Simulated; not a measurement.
# CH2BN− (SMILES [BH2-]C#N) at U-wB97M-V/STO-3G

What is the energy change on altering one bond length of CH2BN− at U-wB97M-V/STO-3G? 

The results are computed with an electronic-structure code.

## (1) Starting point

CH2BN−: 5 atoms, total charge -1, spin state doublet. As SMILES, `[BH2-]C#N`. The shape is that of a GFN2-xTB optimisation.

Bond lengths: B1–C2 1.464 Å, C2–N3 1.188 Å, B1–H4 1.209 Å, B1–H5 1.209 Å. Angles: B1–C2–N3 179.9°, C2–B1–H4 120.8°, C2–B1–H5 120.8°, H4–B1–H5 118.3°.

## (2) A single-point energy at U-wB97M-V/STO-3G

File input.yaml:

```yaml
basis:
  gaussian: {orbitals: STO-3G}
crystal:
  periodic: [false, false, false]
  atoms:
    - {symbol: B, position_ang: [-0.479260, 0.201310, -0.246440]}
    - {symbol: C, position_ang: [0.740110, -0.310900, 0.381160]}
    - {symbol: "N", position_ang: [1.729380, -0.727540, 0.890010]}
    - {symbol: H, position_ang: [-0.889380, -0.271730, -1.280950]}
    - {symbol: H, position_ang: [-1.100840, 1.108860, 0.256220]}
total_charge: -1
hamiltonian: {xc: {name: wB97M-V}}
accuracy: high
magnetization: {spin_polarized: true, initial_magnetization: 1}
```

Command:

```console
$ dft run input.yaml --threads 1 --pin off --max-ram 2610MiB --events-out events.jsonl --progress --plain --runs-dir runs
```

The program printed:

```text
Warning: RAYON_NUM_THREADS=1 ignored (pool sized by the plan → 1); use --threads N
Functional definition: wB97M-V
  name "wB97M-V"
  parameter omega = 0.3/bohr
  parameter cx = 0.15
  parameter cx01 = 1.007
  parameter cx10 = 0.259
  parameter css00 = 0.443
  parameter css04 = -1.437
  parameter css10 = -4.535
  parameter css20 = -3.390
  parameter css43 = 4.278
  parameter cos00 = 1.000
  parameter cos10 = 1.358
  parameter cos20 = 2.924
  parameter cos21 = -8.812
  parameter cos60 = -1.390
  parameter cos61 = 9.142
  parameter b = 6.0
  parameter c = 0.01
  gx(w, u) = 1 - cx + cx01*u + cx10*w
  gss(w, u) = css00 + css04*u^4 + css10*w + css20*w^2 + css43*w^4*u^3
  gos(w, u) = cos00 + cos10*w + (cos20 + cos21*u)*w^2 + (cos60 + cos61*u)*w^6
  exchange = spin_sum(e_x_unif_sr(omega)*gx(b97_w, b97_u_x)) + cx*exact_x_sr(omega) + exact_x_lr(omega)
  correlation = spin_sum(e_c_pw_mod_same_spin*gss(b97_w, b97_u_same))
      + integral(e_c_pw_mod_opposite_spin*gos(b97_w_opposite, b97_u_opposite)) + vv10(b, c)
295 factors; integrals over basis functions are off by at most 7.8e-9 eV
145 factors; integrals over basis functions are off by at most 1.1e-9 eV
mean field evaluation 1: about -3188.7409 eV, gradient 1.7e1 eV
mean field evaluation 2: about -3188.0219 eV, gradient 2.3e1 eV
mean field evaluation 4: about -3190.5283 eV, gradient 5.9e-1 eV
mean field evaluation 8: about -3190.4572 eV, gradient 3.6e-2 eV
mean field evaluation 16: about -3190.4573 eV, gradient 2.7e-5 eV
mean field -3190.45725946 eV, -117.2471417156 hartree, gradient 8.5e-8 eV, S^2 0.764403; 0 other end points of the search recorded, 0 dependent functions left out
reference -3190.45726149 eV, -117.2471417900 hartree; 11, 10 occupied and 6, 7 virtual orbitals, 295 factors
Total energy: -3190.45726149 eV, -117.2471417900 hartree
```

Run time: 20 s. Hardware: 1 thread of Arm Neoverse V1, shared host; peak memory 0.44 GiB.

## (3) The distorted shape, same level

File in.yaml:

```yaml
crystal:
  periodic: [false, false, false]
  atoms:
    - {symbol: B, position_ang: [-0.784087, 0.329356, -0.403332]}
    - {symbol: C, position_ang: [0.740110, -0.310900, 0.381160]}
    - {symbol: "N", position_ang: [1.729380, -0.727540, 0.890010]}
    - {symbol: H, position_ang: [-1.194207, -0.143684, -1.437842]}
    - {symbol: H, position_ang: [-1.405667, 1.236906, 0.099328]}
basis:
  gaussian:
    orbitals: STO-3G
total_charge: -1
magnetization:
  spin_polarized: true
  initial_magnetization: 1
hamiltonian:
  xc: {name: wB97M-V}
accuracy: high
```

Command:

```console
$ dft run in.yaml --threads 1 --pin off --max-ram 2610MiB --events-out events.jsonl --progress --plain --runs-dir runs
```

The program printed, shortened:

```text
Warning: RAYON_NUM_THREADS=1 ignored (pool sized by the plan → 1); use --threads N
[... 2 set-up lines as earlier in the session ...]
[...]
  gx(w, u) = 1 - cx + cx01*u + cx10*w
  gss(w, u) = css00 + css04*u^4 + css10*w + css20*w^2 + css43*w^4*u^3
  gos(w, u) = cos00 + cos10*w + (cos20 + cos21*u)*w^2 + (cos60 + cos61*u)*w^6
[...]
      + integral(e_c_pw_mod_opposite_spin*gos(b97_w_opposite, b97_u_opposite)) + vv10(b, c)
292 factors; integrals over basis functions are off by at most 1.1e-8 eV
149 factors; integrals over basis functions are off by at most 1.0e-9 eV
[...]
mean field -3189.30113704 eV, -117.2046550002 hartree, gradient 9.7e-8 eV, S^2 0.756957; 0 other end points of the search recorded, 0 dependent functions left out
reference -3189.30113912 eV, -117.2046550768 hartree; 11, 10 occupied and 6, 7 virtual orbitals, 292 factors
Total energy: -3189.30113912 eV, -117.2046550768 hartree
```

Run time: 20 s. Hardware: 1 thread of Arm Neoverse V1, shared host; peak memory 0.44 GiB.

## (4) Summary of results

Level: U-wB97M-V/STO-3G.

```
                                                         quantity          value
                                        first shape: total energy  -117.24714 Eh
                                                first shape: ⟨S²⟩          0.764
                                    distorted shape: total energy  -117.20466 Eh
                                            distorted shape: ⟨S²⟩          0.757
energy change with the B1–C2 bond stretched from 1.464 to 1.830 Å       1.156 eV
```

In words: With the B1–C2 bond stretched from 1.464 to 1.830 Å the energy rises by 1.16 eV (112 kJ/mol). The first shape isn't relaxed at this level, so the change isn't measured from a minimum. The minimal basis adds a large error of its own.
